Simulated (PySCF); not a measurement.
Species: C₄H₆N₂.
Bonds: C1–C2, C2–N3 (aromatic), N3–C4 (aromatic), C4–C5 (aromatic), C5–N6 (aromatic), C2–N6 (aromatic). Hydrogens: H7, H8, H9 on C1; H10 on C4; H11 on C5; H12 on N6.

The geometry is computed with GFN2-xTB (gas phase).

**Question.** List the bond lengths and angles at this level.

**Answer.** 
```json
{"bond": "C1–C2", "length (Å)": "1.484", "order": "single"}
{"bond": "C2–N3", "length (Å)": "1.305", "order": "aromatic"}
{"bond": "N3–C4", "length (Å)": "1.360", "order": "aromatic"}
{"bond": "C4–C5", "length (Å)": "1.362", "order": "aromatic"}
{"bond": "C5–N6", "length (Å)": "1.370", "order": "aromatic"}
{"bond": "C2–N6", "length (Å)": "1.361", "order": "aromatic"}
{"bond": "C1–H7, C1–H8, C1–H9", "length (Å)": "1.088", "order": "single"}
{"bond": "C4–H10", "length (Å)": "1.071", "order": "single"}
{"bond": "C5–H11", "length (Å)": "1.070", "order": "single"}
{"bond": "N6–H12", "length (Å)": "1.007", "order": "single"}
```

Bonds in one row agree within 0.01 Å and their mean is given. Orders are formal, as drawn. A selection of angles:
```json
{"angle": "C2–C1–H7", "degrees": "108.8"}
{"angle": "C2–C1–H8", "degrees": "110.7"}
{"angle": "H7–C1–H8", "degrees": "109.1"}
{"angle": "H8–C1–H9", "degrees": "108.4"}
{"angle": "C1–C2–N3", "degrees": "126.1"}
{"angle": "C1–C2–N6", "degrees": "122.9"}
{"angle": "N3–C2–N6", "degrees": "111.0"}
{"angle": "C2–N3–C4", "degrees": "106.3"}
{"angle": "N3–C4–C5", "degrees": "110.1"}
{"angle": "N3–C4–H10", "degrees": "120.7"}
{"angle": "C5–C4–H10", "degrees": "129.2"}
{"angle": "C4–C5–N6", "degrees": "105.5"}
{"angle": "C4–C5–H11", "degrees": "132.1"}
{"angle": "N6–C5–H11", "degrees": "122.3"}
{"angle": "C5–N6–H12", "degrees": "126.2"}
{"angle": "C2–N6–C5", "degrees": "107.1"}
{"angle": "C2–N6–H12", "degrees": "126.7"}
```

N6 (pyrrole-type nitrogen) is planar (angles 126.7°, 126.2° and 107.1°, sum 360.0°, 0.00 Å off the plane of its three neighbours). The 6 heavy atoms lie in one plane (0.000 Å rms). The 4 C–N bonds span 1.305 Å (C2–N3, aromatic) to 1.370 Å (C5–N6, aromatic), a spread of 0.065 Å. The 5-membered ring C2–N3–C4–C5–N6 has internal angles of 105.5° to 111.0° (sum 540°, against 540° for a flat polygon); it is planar, 0.00 Å rms from its mean plane, widest ring torsion 0°. The 2 C–C bonds span 1.362 Å (C4–C5, aromatic) to 1.484 Å (C1–C2, drawn single), a spread of 0.122 Å.

Point group: Cs (every atom within 0.08 Å of its image). No GFN2-xTB frequencies stand behind this structure, so it isn't proved a minimum.

A run of the PBE0/pcSseg-1 NMR shielding calculation behind this (12 atoms in its input) took 13 s of wall time on one thread of Arm Neoverse V1, with a peak memory of 0.63 GiB. The host was shared with other jobs.
